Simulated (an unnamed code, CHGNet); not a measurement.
**BiOCl (P4/nmm, No. 129): properties by level of theory**

```
level (code)           lattice constant a (Å)  lattice parameter c (Å)
---------------------  ----------------------  -----------------------
CHGNet 0.3.0 (CHGNet)                   3.917                    8.158
PBE-D3(BJ) (unnamed code)                     3.906                    7.353
PBE-D4 (unnamed code)                         3.906                    7.355
```

The unnamed code's density-functional and Hartree–Fock values are scalar-relativistic unless marked +SOC, with PAW data made under PBE.

The computed numbers hold no vibrational or temperature effects.

The unnamed code is a quantum-chemistry and plane-wave program.
